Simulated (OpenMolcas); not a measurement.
# A workflow on CH6Al− (SMILES [CH3][AlH3-]), part 2 of 3

OpenMolcas 26.06. Earlier steps stand in the parts before.

## (4) A single-point energy at RASSCF(6,9)/ANO-L-VDZP (run 14)

The input, step14.inp:

```
&GATEWAY
 Coord
 8
 angstrom
 C       -0.185370       0.110880      -1.047660
 Al       0.169610      -0.101930       0.963040
 H       -0.521810      -0.816370      -1.536220
 H        0.700640       0.430360      -1.617480
 H       -0.960790       0.856480      -1.281010
 H       -0.795660       0.899680       1.806550
 H        1.722010       0.255820       1.292680
 H       -0.128620      -1.634930       1.420110
 Basis = ANO-L-VDZP
 Group = NoSym

&SEWARD

&RASSCF
 FileOrb = $CurrDir/step2.RasOrb
 Spin = 1
 Nactel = 6 3 3
 Inactive = 10
 Ras1 = 2
 Ras2 = 3
 Ras3 = 4
 OrbListing = Nothing
```

Run with:

```console
$ export MOLCAS_MEM=1860
$ pymolcas step14.inp > step14.log
```

The program printed:

```text
--- Start Module: gateway ---

                                              &GATEWAY

                       available to each process: 1.9 GB of memory, 1 thread

++    Symmetry information:
      ---------------------

                    Character Table for C1

                             E
                    a        1  x, y, xy, Rz, z, xz, Ry, yz, Rx, I
--

++    Basis set information:
      ----------------------

      Basis set label: C.ANO-L...3S2P1D.

      Electronic valence basis set:
      ------------------
      Associated Effective Charge   6.000000 au
      Associated Actual Charge      6.000000 au
      Nuclear Model: Point charge

      Shell  nPrim  nBasis  Cartesian Spherical Contaminant
         s      14       3        X
         p       9       2        X
         d       4       1                 X

      Basis set label: AL.ANO-L...4S3P1D.

      Electronic valence basis set:
      ------------------
      Associated Effective Charge  13.000000 au
      Associated Actual Charge     13.000000 au
      Nuclear Model: Point charge

      Shell  nPrim  nBasis  Cartesian Spherical Contaminant
         s      17       4        X
         p      12       3        X
         d       5       1                 X

      Basis set label: H.ANO-L...2S1P.

      Electronic valence basis set:
      ------------------
      Associated Effective Charge   1.000000 au
      Associated Actual Charge      1.000000 au
      Nuclear Model: Point charge

      Shell  nPrim  nBasis  Cartesian Spherical Contaminant
         s       8       2        X
         p       4       1        X
--

++    Molecular structure info:
      -------------------------

                    ************************************************
                    **** Cartesian Coordinates / bohr, angstrom ****
                    ************************************************

     Center  Label                x              y              z                     x              y              z
        1      C1              -0.350299       0.209533      -1.979790             -0.185370       0.110880      -1.047660
        2      AL2              0.320516      -0.192620       1.819882              0.169610      -0.101930       0.963040
        3      H3              -0.986078      -1.542716      -2.903035             -0.521810      -0.816370      -1.536220
        4      H4               1.324018       0.813263      -3.056594              0.700640       0.430360      -1.617480
        5      H5              -1.815630       1.618513      -2.420758             -0.960790       0.856480      -1.281010
        6      H6              -1.503579       1.700149       3.413885             -0.795660       0.899680       1.806550
        7      H7               3.254127       0.483430       2.442811              1.722010       0.255820       1.292680
        8      H8              -0.243057      -3.089570       2.683619             -0.128620      -1.634930       1.420110

                    ***************************************
                    *    InterNuclear Distances / bohr    *
                    ***************************************

               1 C1            2 AL2           3 H3            4 H4            5 H5            6 H6
    1 C1       0.000000
    2 AL2      3.879334        0.000000
    3 H3       2.080137        5.082902        0.000000
    4 H4       2.080224        5.079255        3.303143        0.000000
    5 H5       2.080114        5.081963        3.303651        3.303044        0.000000
    6 H6       5.713469        3.074206        7.119512        7.116809        5.843552        0.000000
    7 H7       5.711945        3.074273        7.117772        5.837600        7.116541        5.005913
    8 H8       5.713402        3.075057        5.844274        7.116029        7.119950        5.006357

               7 H7            8 H8
    7 H7       0.000000
    8 H8       5.005458        0.000000

                    *******************************************
                    *    InterNuclear Distances / angstrom    *
                    *******************************************

               1 C1            2 AL2           3 H3            4 H4            5 H5            6 H6
    1 C1       0.000000
    2 AL2      2.052855        0.000000
    3 H3       1.100761        2.689756        0.000000
    4 H4       1.100807        2.687826        1.747948        0.000000
    5 H5       1.100749        2.689259        1.748217        1.747896        0.000000
    6 H6       3.023437        1.626800        3.767484        3.766053        3.092274        0.000000
    7 H7       3.022631        1.626835        3.766563        3.089125        3.765911        2.649015
    8 H8       3.023402        1.627250        3.092657        3.765640        3.767715        2.649250

               7 H7            8 H8
    7 H7       0.000000
    8 H8       2.648774        0.000000

                    **************************************
                    *    Valence Bond Angles / degree    *
                    **************************************
                          Atom centers                 Phi
                      3 H3       1 C1       4 H4       105.11
                      3 H3       1 C1       5 H5       105.14
                      4 H4       1 C1       5 H5       105.11
--

            Nuclear Potential Energy             55.13448766 au

--- Stop Module: gateway /rc=_RC_ALL_IS_WELL_ ---

--- Start Module: seward ---

                                              &SEWARD

                       available to each process: 1.9 GB of memory, 1 thread

               SEWARD will generate:
                  Multipole Moment integrals up to order  2
                  Kinetic Energy integrals
                  Nuclear Attraction integrals (point charge)
                  One-Electron Hamiltonian integrals
                  Velocity integrals
                  Orbital angular momentum around (  0.0994  -0.0600   0.5665 )
                  Velocity quadrupole around (  0.0994  -0.0600   0.5665 )
                  Two-Electron Repulsion integrals

                   Integrals are discarded if absolute value <: 1.00E-14
                   Integral cutoff threshold is set to       <: 1.00E-16

            Nuclear Potential Energy             55.13448766 au

      Basis set specifications :
      Symmetry species         a
      Basis functions           62

--- Stop Module: seward /rc=_RC_ALL_IS_WELL_ ---
--- Module seward spent 3 seconds ---

--- Start Module: rasscf ---

                                              &RASSCF

                       available to each process: 1.9 GB of memory, 1 thread

      Header of the ONEINT file:
      --------------------------

      OrdInt status: non-squared

      Cartesian coordinates in angstrom:
      -----------------------------------------------------
      No.  Label        X            Y            Z
      -----------------------------------------------------
       1   C1        -0.18537000   0.11088000  -1.04766000
       2   AL2        0.16961000  -0.10193000   0.96304000
       3   H3        -0.52181000  -0.81637000  -1.53622000
       4   H4         0.70064000   0.43036000  -1.61748000
       5   H5        -0.96079000   0.85648000  -1.28101000
       6   H6        -0.79566000   0.89968000   1.80655000
       7   H7         1.72201000   0.25582000   1.29268000
       8   H8        -0.12862000  -1.63493000   1.42011000
      -----------------------------------------------------
      Nuclear repulsion energy =   55.13448766

++    Wave function specifications:
      -----------------------------

      Number of closed shell electrons          20
      Number of electrons in active shells       6
      Max number of holes in RAS1 space          3
      Max nr of electrons in RAS3 space          3
      Number of inactive orbitals               10
      Number of active orbitals                  9
      Number of secondary orbitals              43
      Spin quantum number                      0.0
      State symmetry                             1
--

++    Orbital specifications:
      -----------------------

      Symmetry species                           1
                                                 a
      Frozen orbitals                            0
      Inactive orbitals                         10
      Active orbitals                            9
      RAS1 orbitals                              2
      RAS2 orbitals                              3
      RAS3 orbitals                              4
      Secondary orbitals                        43
      Deleted orbitals                           0
      Number of basis functions                 62
--

++    CI expansion specifications:
      ----------------------------

      Number of CSFs                          1705
      Number of spin combinations             2486
      Number of determinants                  4935
      Number of root(s) required                 1
      Root chosen for geometry opt.              1
      CI root used                               1

      highest root included in the CI            1
      max. size of the explicit Hamiltonian    200
--

++    Optimization specifications:
      ----------------------------

      RASSCF algorithm: Conventional
      Maximum number of macro iterations       200
      Maximum number of SX iterations          100
      Threshold for RASSCF energy            1.000E-08
      Threshold for max MO rotation          1.000E-01
      Threshold for max BLB element          1.000E-04
      Level shift parameter                  5.000E-01
      Make Quasi-Newton update
--

      The MO-coefficients are taken from the file:
      step2.RasOrb
      Title: RASSCF average (pseudo-natural) orbitals

      Total molecular charge   -1.00

      ************************************************************************************************************************
      *                                            Wave function control section                                             *
      ************************************************************************************************************************

                                         RASSCF iterations: Energy and convergence statistics
                                         ----------------------------------------------------

          iter iter root      energy       change     param      element    value   shift minimum  type update hh:mm:ss
 Nr of preliminary CI iterations:   4
        1   1   12    1  -283.32313527    0.00E+00  -4.33E-01*  12  31 1  1.04E-03*  0.68   0.00    SX    NO    0:00:00
        2   4   13    1  -283.33351797   -1.04E-02*  2.50E-01*  13  30 1  3.56E-03*  0.62   0.00    SX    NO    0:00:00
        3   3   11    1  -283.34042055   -6.90E-03* -1.45E-01*  11  54 1 -3.02E-03*  0.60   0.00    SX    NO    0:00:00
        4   3   10    1  -283.34410890   -3.69E-03*  9.18E-02   11  54 1 -2.70E-03*  0.58   0.00    SX    NO    0:00:00
        5   3    9    1  -283.34580750   -1.70E-03*  7.90E-02   11  40 1  2.16E-03*  0.58   2.41    LS   YES    0:00:00
        6   3    9    1  -283.34666870   -8.61E-04*  6.11E-02   11  40 1  1.73E-03*  0.58   1.76    QN   YES    0:00:00
        7   3    9    1  -283.34718272   -5.14E-04*  7.10E-02   10  17 1 -1.45E-03*  0.58   2.17    QN   YES    0:00:00
        8   4    9    1  -283.34779870   -6.16E-04*  1.05E-01*  11  56 1 -1.61E-03*  0.58   2.35    QN   YES    0:00:00
        9   4    9    1  -283.34857473   -7.76E-04*  1.05E-01*  11  56 1 -3.43E-03*  0.58   1.92    QN   YES    0:00:00
       10   4   10    1  -283.34927639   -7.02E-04* -8.61E-02   11  56 1 -4.94E-03*  0.57   1.81    QN   YES    0:00:00
[... 186 lines of this table left out ...]
      197   6   24    1  -283.35330997    1.05E-05*  2.74E-02   10  35 1  9.51E-04*  0.12   0.29    LS   YES    0:00:00
      198   5   23    1  -283.35332313   -1.32E-05*  4.60E-02   10  35 1  7.55E-04*  0.12   1.46    QN   YES    0:00:00
      199   6   23    1  -283.35331306    1.01E-05*  2.21E-02   10  35 1 -9.66E-04*  0.11   0.24    LS   YES    0:00:00
      200   5   23    1  -283.35332368   -1.06E-05*  3.74E-02   10  35 1 -7.06E-04*  0.11   1.52    QN   YES    0:00:00
      No convergence after200 iterations
      201   6   23    1  -283.35331919    4.49E-06*  3.74E-02   10  35 1  6.49E-04*  0.11   1.52    QN   YES    0:00:01

      ************************************************************************************************************************
                                                      Wave function printout:
                       occupation of active orbitals, and spin coupling of open shells (u,d: Spin up or down)
      ************************************************************************************************************************

      Note: transformation to natural orbitals
      has been made, which may change the order of the CSFs.

      printout of CI-coefficients larger than  0.05 for root  1
      energy=    -283.353319
      conf/sym  111111111     Coeff  Weight
             1  222000000   0.89818 0.80672
             3  2u2d00000  -0.05288 0.00280
             8  202200000  -0.06146 0.00378
            13  22u000d00   0.05786 0.00335
            16  2u20d0000   0.08976 0.00806
            18  2u2000d00  -0.06105 0.00373
            21  u220d0000   0.15324 0.02348
            24  u220000d0   0.33389 0.11148

      Natural orbitals and occupation numbers for root  1
      sym 1:   1.982105   1.965959   1.972730   0.024187   0.016474   0.006031   0.008718   0.014703   0.009094

      ************************************************************************************************************************
      *                                                    Final results                                                     *
      ************************************************************************************************************************

++    Final optimization conditions:
      ------------------------------

      Average CI energy                            -283.35331919
      RASSCF energy for state  1                   -283.35331919
      Super-CI energy                                -0.00000266
      RASSCF energy change                            0.00000000
      Max change in MO coefficients               4.140E-02
      Max non-diagonal density matrix element     3.740E-02
      Maximum BLB matrix element                  6.492E-04
      (orbital pair  10,  35 in symmetry   1)
      Norm of electronic gradient            3.801E-03
--

      Final state energy(ies):
      ------------------------

::    RASSCF root number  1 Total energy:   -283.35331919
      Von Neumann Entropy (Root   1) =  0.33771

      Mulliken population analysis for root number:  1
      -----------------------------------------------

++    Molecular charges:
      ------------------

      Mulliken charges per centre
      ---------------------------

                C1      AL2     H3      H4      H5      H6      H7      H8
      Total    6.3578 12.8650  0.9755  0.9760  0.9764  1.3033  1.2545  1.2914

      N-E     -0.3578  0.1350  0.0245  0.0240  0.0236 -0.3033 -0.2545 -0.2914

      Total electronic charge=   26.000000

      Total            charge=   -1.000000
--

      Expectation values of various properties for root number:  1
      -----------------------------------------------------------

++    Molecular properties:
      ---------------------

      Charge (e):
                      =   -1.0000
      Dipole Moment (debye):
      Origin of the operator (angstrom)=    0.0526   -0.0317    0.2998
                   X= -4.0511E-01               Y=  3.4168E-01               Z= -3.0480E+00           Total=  3.0937E+00
      Center of Charge (angstrom)
                     X=    0.13692679               Y=   -0.10286419               Z=    0.93432642
      Quadrupole Moment (debye*angstrom):
      Origin of the operator (angstrom)=    0.0526   -0.0317    0.2998
                  XX= -3.2711E+01              XY=  1.8026E-01              XZ= -6.2648E-01              YY= -3.2995E+01
                  YZ=  4.9357E-01              ZZ= -3.7243E+01
      In traceless form (debye*angstrom)
                  XX=  2.4081E+00              XY=  2.7039E-01              XZ= -9.3973E-01              YY=  1.9824E+00
                  YZ=  7.4035E-01              ZZ= -4.3905E+00
--

      LoProp population analysis for root number:  1
      -----------------------------------------------

++    LoProp analysis:
      ----------------

++    Static properties:
      ------------------

      LoProp Charges per center

                   C1       AL2      H3       H4       H5       H6       H7       H8
      Nuclear      6.0000  13.0000   1.0000   1.0000   1.0000   1.0000   1.0000   1.0000
      Electronic  -6.7807 -12.6513  -0.9115  -0.9121  -0.9123  -1.2820  -1.2710  -1.2792

      Total       -0.7807   0.3487   0.0885   0.0879   0.0877  -0.2820  -0.2710  -0.2792
--

      Natural Bond Order analysis for root number:  1

++    Natural Bond Order analysis
      ---------------------------
      Based on LoProp computed density
      -------------------------------------------------------------------------------------
      Atom A       Atom B       Bond Order
      -------------------------------------------------------------------------------------
      NBO located      1.001 non-bonded electrons on atom C1
      NBO located      0.961 non-bonded electrons on atom C1
      NBO located      0.992 non-bonded electrons on atom AL2
      NBO located      1.000 non-bonded electrons on atom AL2
      NBO located      0.999 non-bonded electrons on atom AL2
      NBO located      0.999 non-bonded electrons on atom AL2
      NBO located      0.999 non-bonded electrons on atom AL2
      The remaining    8.617 electrons are to be considered as diffuse
--

--

      Average orbitals are written to the RASORB file
      Natural orbitals for root   1 are written to the RASORB.1 file
      Spin density orbitals for root   1 are written to the SPDORB.1 file

--- Stop Module: rasscf /rc=_RC_NOT_CONVERGED_ ---
--- Module rasscf spent 1 minute 23 seconds ---

.#######################.
.# Convergence problem #.
.#######################.

    Timing: Wall=87.76 User=53.90 System=33.81
```

It took 88 s on 1 thread of Arm Neoverse V1, shared host; peak memory 0.4 GiB.

The run stopped without converging.

Runs 15 to 17 aren't shown in full; the table further down has their settings and results.

[end of part 2 of 3]
